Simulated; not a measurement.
The input, for the program:

```yaml
crystal:
  periodic: [false, false, false]
  atoms:
    - {symbol: Na, position_ang: [0.000000, 0.000000, 0.145747]}
    - {symbol: H, position_ang: [0.000000, 0.000000, -2.357253]}
    - {symbol: H, position_ang: [0.000000, 0.000000, 2.211507]}
basis:
  gaussian: {orbitals: cc-pVTZ-DK}
total_charge: -1
magnetization: {spin_polarized: true, initial_magnetization: 0}
hamiltonian: {xc: {name: r2SCAN}}
correlation: {method: bccd_t, electrons: outside_noble_gas}
output: {forces: true}
```

```sh
$ dft run in.yaml --threads 1 --pin off --events-out ev --progress --plain --max-ram 2393MiB
```

The program prints:

```
338 factors; integrals over basis functions are off by at most 1.3e-3 eV
mean field evaluation 1: about -4451.8396 eV, gradient 6.6e0 eV
mean field evaluation 2: about -4451.8391 eV, gradient 6.6e0 eV
mean field evaluation 4: about -4452.4111 eV, gradient 4.6e-1 eV
mean field evaluation 8: about -4452.4138 eV, gradient 3.6e-2 eV
mean field evaluation 16: about -4452.4138 eV, gradient 1.9e-6 eV
mean field -4452.41384618 eV, -163.6231908926 hartree, gradient 1.9e-6 eV, S^2 0.000000; 2 other end points of the search recorded, 0 dependent functions left out
5 core orbitals not correlated: weight in the atoms' cores, before any rotation towards them, 1.000 or more for the frozen orbitals, at most 0.000 for the correlated occupied ones
reference -4439.60813782 eV, -163.1525897905 hartree; 2, 2 occupied and 55, 55 virtual orbitals, 338 factors
second order -1.48802584 eV of doubles, -0.04778334 eV of singles
cycle   1  -1.82481523 eV  change   -2.9e-1 eV  update   5.5e-2
cycle   2  -1.97924549 eV  change   -1.5e-1 eV  update   2.1e-2
cycle   3  -1.99276996 eV  change   -1.4e-2 eV  update   5.7e-3
cycle   4  -1.99573830 eV  change   -3.0e-3 eV  update   2.8e-3
cycle   5  -1.99601440 eV  change   -2.8e-4 eV  update   1.1e-3
cycle   6  -1.99587766 eV  change    1.4e-4 eV  update   2.9e-4
cycle   7  -1.99590166 eV  change   -2.4e-5 eV  update   1.0e-4
cycle   8  -1.99593835 eV  change   -3.7e-5 eV  update   3.9e-5
cycle   9  -1.99594032 eV  change   -2.0e-6 eV  update   1.2e-5
cycle  10  -1.99593614 eV  change    4.2e-6 eV  update   4.7e-6
cycle  11  -1.99593623 eV  change   -9.9e-8 eV  update   1.9e-6
cycle  12  -1.99593630 eV  change   -6.2e-8 eV  update   6.9e-7
perturbative correction -0.00591764 eV, -0.0002174693 hartree
the calculation of the forces begins
mean field evaluation 32: about -4452.4138 eV, gradient 1.9e-6 eV
Total energy: -4441.60999176 eV, -163.2261565658 hartree
Relativity: scalar
Atom 0 at     0.000000     0.000000     0.145747 Å, force    -0.000000    -0.000000    -0.593431 eV/Å
Atom 1 at     0.000000     0.000000    -2.357253 Å, force    -0.000000     0.000000     0.604967 eV/Å
Atom 2 at     0.000000     0.000000     2.211507 Å, force     0.000000    -0.000000    -0.011537 eV/Å
Dipole moment:     0.000000     0.000000     0.293756 e Å
```

Forces (eV/Å):
```
Na   0.000  0.000 -0.593
H    0.000  0.000  0.605
H    0.000  0.000 -0.012
```

Ran on 1 thread of Intel Xeon Platinum 8259CL, shared host: 11 s wall, 0.29 GiB peak host memory.
